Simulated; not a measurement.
# FH3NSi (charge +1): shift of H4 from N1 to Si2, part 3 of 3

How high is the barrier for the shift of H4 from N1 to Si2? Relax the two ends, then run a nudged elastic band between them. SMILES of the start: N[SiH+]F.

RKS PBE/cc-pVDZ.

## Step 12: The trajectory

The trajectory, every 11 steps (energies from step 0):

```csv
time (fs),T (K),potential energy change (meV/atom),total energy change (meV/atom),H4–N1 (Å),H4–Si2 (Å)
0.0,300,0.0,0.00,1.03,2.36
5.5,131,14.7,0.11,1.06,2.37
11.0,142,13.7,0.13,1.00,2.37
16.5,103,17.2,0.21,1.08,2.48
22.0,192,9.5,0.20,1.00,2.38
27.5,153,12.9,0.19,1.08,2.36
33.0,423,-10.6,0.05,1.01,2.29
38.5,702,-34.5,0.10,1.06,2.35
44.0,1231,-80.2,-0.02,1.06,2.35
49.5,1359,-91.2,0.01,1.04,2.32
55.0,1246,-81.5,0.07,1.08,2.36
60.5,868,-48.9,0.09,1.01,2.34
66.0,451,-12.8,0.16,1.08,2.35
71.5,358,-4.8,0.19,0.99,2.25
77.0,280,1.9,0.17,1.07,2.36
82.5,409,-9.2,0.13,1.01,2.42
88.0,762,-39.7,0.15,1.06,2.51
93.5,1376,-92.6,0.06,1.06,2.43
99.0,1468,-100.6,0.04,1.04,2.30
100.0,1466,-100.5,0.05,1.02,2.26
```

time (fs), T (K) and a bar:
```
      0.0        300 ####
      4.5        186 ##
      8.5        107 
     13.0        162 #
     17.5        114 
     21.5        182 ##
     26.0        143 #
     30.5        250 ###
     35.0        504 #########
     39.0        753 ##############
     43.5       1212 ########################
     48.0       1269 ##########################
     52.0       1348 ###########################
     56.5       1116 ######################
     61.0        796 ###############
     65.0        500 #########
     69.5        463 ########
     74.0        348 #####
     78.5        338 #####
     82.5        409 #######
     87.0        622 ###########
     91.5       1256 #########################
     95.5       1387 ############################
    100.0       1466 ##############################
```

The last frame stands with the bonds that both ends share.

## Step 13: A trajectory let go at the top

It starts at the highest inner image of the first converged band: 200 steps of 0.5 fs at constant energy, with velocities drawn for 100 K.

File input.yaml:

```yaml
crystal:
  periodic: [false, false, false]
  atoms:
    - { symbol: "N", position_ang: [-0.546266, 0.587954, -0.547245] }
    - { symbol: Si, position_ang: [0.543865, -0.265279, 0.406807] }
    - { symbol: F, position_ang: [0.302133, -1.777821, 0.923439] }
    - { symbol: H, position_ang: [-1.447037, 0.884488, -0.134689] }
    - { symbol: H, position_ang: [-0.698012, 0.290613, -1.525859] }
    - { symbol: H, position_ang: [1.845317, 0.280056, 0.877557] }
total_charge: 1
basis:
  gaussian: { orbitals: cc-pVDZ }
hamiltonian:
  xc: pbe
md:
  timestep: 0.5
  n_steps: 200
  ensemble: nve
  temperature: 100.0
  initial_velocities: maxwell_boltzmann
  seed: 7974
```

The run is started by

```console
> dft run input.yaml --threads 1 --pin off --max-ram 2048MiB --backend cpu --events-out ev --progress --plain --runs-dir out
```

What it wrote, cut to the lines that bear on the results:

```text
Warning: RAYON_NUM_THREADS=1 ignored (pool sized by the plan → 1); use --threads N
[...]
Functional definition: PBE
[...]
746 factors; their error is unknown
[...]
mean field -12117.83377373 eV, -445.3221774220 hartree, gradient 8.1e-5 eV, S^2 0.000000; 0 other end points of the search recorded, 0 dependent functions left out
[...]
reference -12117.83380227 eV, -445.3221784708 hartree; 16, 16 occupied and 45, 45 virtual orbitals, 746 factors
[...]
md step    96: t =    48.00 fs  T =   993.4 K  F+E_penalty+E_count = -12118.29555208 eV  E_kin = 0.513644 eV  conserved = -12117.78190836 eV  (27 SCF iters)
md step    97: t =    48.50 fs  T =  1044.4 K  F+E_penalty+E_count = -12118.32198148 eV  E_kin = 0.539988 eV  conserved = -12117.78199311 eV  (27 SCF iters)
md step    98: t =    49.00 fs  T =  1094.0 K  F+E_penalty+E_count = -12118.34768302 eV  E_kin = 0.565629 eV  conserved = -12117.78205383 eV  (27 SCF iters)
```

## Step 14: The log goes on: dynamics from the highest image of the converged band

Output, continued, cut to the lines that bear on the results:

```text
md step    99: t =    49.50 fs  T =  1140.0 K  F+E_penalty+E_count = -12118.37149088 eV  E_kin = 0.589416 eV  conserved = -12117.78207457 eV  (27 SCF iters)
[...]
md step   124: t =    62.00 fs  T =   954.4 K  F+E_penalty+E_count = -12118.27533303 eV  E_kin = 0.493456 eV  conserved = -12117.78187667 eV  (27 SCF iters)
[...]
Atom 2 at     0.223762    -1.723936     0.972274 Å, force     0.085072     0.246956    -0.302016 eV/Å
Atom 3 at    -1.461528    -0.016220    -0.498697 Å, force    -0.451042     0.241965    -0.287623 eV/Å
Atom 4 at    -0.708845     1.545443    -0.582037 Å, force     0.180780    -0.285024    -0.219154 eV/Å
Atom 5 at     2.031114     0.224965     0.533588 Å, force    -0.535608    -0.238280    -0.051366 eV/Å
Dipole moment:     0.030965     0.681697    -0.198040 e Å
```

Wall time 4.5 min (1 thread of an x86-64 CPU, shared host); peak memory 0.14 GiB.

## Step 15: What the atoms did

The trajectory, every 11 steps (energies from step 0):

```csv
time (fs),T (K),potential energy change (meV/atom),total energy change (meV/atom),H4–N1 (Å),H4–Si2 (Å)
0.0,100,0.0,0.00,1.03,2.36
5.5,60,3.4,0.02,1.04,2.41
11.0,20,6.9,0.05,1.01,2.40
16.5,39,5.3,0.06,1.05,2.43
22.0,71,2.5,0.05,1.01,2.38
27.5,70,2.7,0.05,1.05,2.38
33.0,133,-2.8,0.04,1.02,2.33
38.5,330,-19.8,0.03,1.04,2.33
44.0,709,-52.5,0.00,1.04,2.35
49.5,1140,-89.6,0.00,1.03,2.36
55.0,1292,-102.7,0.00,1.06,2.40
60.5,1074,-83.9,0.01,1.02,2.39
66.0,608,-43.7,0.04,1.05,2.45
71.5,280,-15.5,0.05,1.01,2.44
77.0,168,-5.8,0.05,1.04,2.44
82.5,174,-6.3,0.04,1.03,2.37
88.0,352,-21.6,0.03,1.03,2.31
93.5,739,-55.1,0.01,1.05,2.28
99.0,1140,-89.6,0.01,1.03,2.25
100.0,1209,-95.5,0.01,1.03,2.25
```

time (fs), T (K) and a bar:
```
      0.0        100 ##
      4.5         65 #
      8.5         40 
     13.0         32 
     17.5         39 
     21.5         70 #
     26.0         56 #
     30.5        101 ##
     35.0        193 ####
     39.0        356 ########
     43.5        673 ###############
     48.0        993 #######################
     52.0       1300 ##############################
     56.5       1245 #############################
     61.0       1034 ########################
     65.0        698 ################
     69.5        365 ########
     74.0        224 #####
     78.5        175 ###
     82.5        174 ###
     87.0        293 ######
     91.5        568 #############
     95.5        883 ####################
    100.0       1209 ############################
```

The last frame stands with the bonds that both ends share.

## Step 16: Outcome

What follows sums up all 3 parts.

| quantity | value |
| --- | --- |
| end A | 5 moves, 0.128 eV lower |
| end B | 9 moves, 3.835 eV lower |
| first band: barrier forwards | 0.725 eV |
| first band: barrier backwards | 0.725 eV |
| first band: second end relative to first | 0.000 eV |
| first band: highest image | 5 of 0 to 10, climbing |
| first band: band iterations | 22 |
| imaginary modes at the top | 543i cm⁻¹ |
| second band | not converged, 60 iterations, 9 inner images, none climbing |
| time, first and second band | 5 min and 11 min |
| trajectory at 300 K, after 100 fs | with the bonds that both ends share, at 1466 K |
| trajectory at 100 K, after 100 fs | with the bonds that both ends share, at 1209 K |

What this shows: The relaxed ends no longer differ by the intended shift: the hydrogen did not end on the other atom, so this band is no path for that shift. In the first band: along this path the system climbs 0.72 eV from the first end (28 kT at 300 K), which at an assumed attempt frequency of 10^13 s⁻¹ means a rate near 10^1 s⁻¹. The two ends lie within 1 meV of each other. By distance both ends have the same bonds. One imaginary mode, as a first-order saddle point has. As for the second band: the largest step an iteration is set far from the usual value. These are electronic energies, with no zero-point or thermal terms. Tunnelling, which matters where hydrogen moves, is missing too. Semilocal functionals tend to give barriers that are too low.
